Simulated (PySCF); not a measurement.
**Checking a proposed structure**

A compound C₃H₃N₃ gives the data below (simulated from a calculation) and was assigned the structure `c1cnncn1`.

¹³C{¹H} NMR (computed): δ 173.0 (CH, 3C).

¹H NMR (500 MHz, computed): δ 9.27 (s, 3H).

- B3LYP/pcJ-1 coupling constants
- PBE0-D3(BJ)/def2-SVP structure
- σ from GIAO-PBE0/pcSseg-1
- code: PySCF 2.14.0 with density-fitted response routines
- no relativistic terms, one computed conformer, rapidly exchanging positions averaged, gas phase

Referencing at the same level of theory: TMS for ¹H (31.27 ppm), ¹³C (184.41 ppm).

Q: Compare with the shifts computed for the proposed structure, pairing carbons in order of shift.

A: Atom-mapped SMILES (the numbers label the heavy atoms): `[cH:1]1[cH:2][n:3][n:4][cH:5][n:6]1`; H(Xn) means a hydrogen on atom n.

```csv
atom,computed for proposal,given list,difference
C5,164.8,173.0,-8.2
C2,157.4,173.0,-15.6
C1,151.9,173.0,-21.1
```

The rms difference is 15.8 ppm and the largest -21.1 ppm at C1 (aromatic CH next to a ring nitrogen). The proposal also would give 3 carbon signals, not 1. The proposal doesn't fit.

Q: Which isomer fits?

A: SMILES c1ncncn1.

Carbon types of the structure: 3 × CH, which accounts for all hydrogens. δC 173.0: aromatic CH between two ring heteroatoms. δH 9.27: hydrogen on an aromatic CH between two ring heteroatoms; aromatic region.

The shifts were computed for this structure.

Shifts are as computed. Against solution values, carbons near 30 ppm lie about +2 ppm off and those near 130 ppm about +5 ppm. Of 1211 compounds with measured shifts, 218 miss one by over three times the rms of a fit or turn the order of signals round; such compounds aren't used in these exercises.

Wall-clock times with 9 atoms in the input: PBE0/pcSseg-1 NMR shielding (2 runs), 7 to 15 s each; B3LYP/pcJ-1 indirect spin-spin coupling, 26 s. They ran on one thread of Arm Neoverse N1 or Arm Neoverse V1. This isn't a like-for-like benchmark. The hosts were shared with other jobs, which can slow a run.
